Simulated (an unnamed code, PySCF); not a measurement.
System: C2H7O2Si, net charge 0, doublet state. It need not be the lowest isomer of its formula. SMILES: [CH2][Si](C)(O)O
Structure (B3LYP-D3(BJ)/def2-TZVP (unnamed code) minimum search):
```
Si
O 1 1.6544
H 2 0.9604 1 117.58
O 1 1.6562 2 111.67 3 60.35
H 4 0.9609 1 117.05 2 64.80
C 1 1.8379 2 103.91 3 -179.24
H 6 1.0840 1 122.73 2 4.19
H 6 1.0847 7 114.75 1 -178.90
C 1 1.8606 2 112.08 3 -55.94
H 9 1.0912 1 111.03 2 -56.12
H 9 1.0918 10 108.25 1 121.81
H 9 1.0929 10 108.32 11 116.35
```
Charge 0, spin multiplicity 2.


Quantity: enthalpy of formation at 298 K (from the atomisation energy, B3LYP-D3(BJ)/def2-TZVP harmonic zero-point and thermal terms from PySCF, and the atoms' enthalpies of formation in the G2/97 table, which holds older values for B and Si; no spin-orbit terms, and no core term in the frozen-core levels), in kcal/mol. Correlated levels leave the core frozen unless marked. Open shells are spin-unrestricted. Spin-orbit coupling is left out. Non-relativistic. The coupled-cluster limit lacks core correlation, which all-electron functionals hold. CBS(X,Y): correlation extrapolated as X^-3; Hartree-Fock from the larger set. The bracket is a focal-point correction in the basis named.

```
level                                                                 program  enthalpy of formation at 298 K (kcal/mol)  minus last row
-------------------------------------------------------------  --------------  -----------------------------------------  --------------
HF/STO-3G                                                             unnamed                                       68.5           205.8
HF/6-31G                                                              unnamed                                      259.4           396.7
B97M-V/def2-TZVPD                                                     unnamed                                     -132.7             4.6
B3LYP/def2-TZVPD                                                      unnamed                                     -121.0            16.3
PBE0/STO-3G                                                           unnamed                                     -236.7           -99.4
PBE0/6-31G*                                                           unnamed                                     -106.8            30.5
PBE0/def2-SVP                                                         unnamed                                     -117.9            19.4
PBE0-D4/def2-TZVP                                             unnamed + dftd4                                     -128.1             9.2
PBE0/def2-TZVP                                                        unnamed                                     -123.4            13.9
PBE0/def2-QZVPP                                                       unnamed                                     -127.6             9.7
BHLYP-D4/def2-TZVPD                                           unnamed + dftd4                                     -100.7            36.6
HSE06-D4/def2-TZVPD                                           unnamed + dftd4                                     -129.6             7.7
LC-wPBE-D4/def2-TZVPD                                         unnamed + dftd4                                     -135.4             1.9
LC-wPBE/def2-TZVPD                                                    unnamed                                     -129.2             8.1
B2GP-PLYP-D4/def2-TZVPD                                       unnamed + dftd4                                     -118.4            18.9
RPA@PBE/cc-pV(T+d)Z                                                   unnamed                                      -57.0            80.3
CCSD/6-31G                                                            unnamed                                       84.0           221.3
CCSD(T)/cc-pwCVTZ                                                     unnamed                                     -108.2            29.1
CCSD(T) with core electrons (1s frozen past Ne)/cc-pwCVTZ             unnamed                                     -111.3            26.0
RI-MP2/CBS(cc-pV(T+d)Z,cc-pV(Q+d)Z)+[CCSD(T)-MP2]/cc-pV(Q+d)Z         unnamed                                     -137.4            -0.1
CCSD(T)/CBS(cc-pV(T+d)Z,cc-pV(Q+d)Z)                                  unnamed                                     -137.3             0.0
```
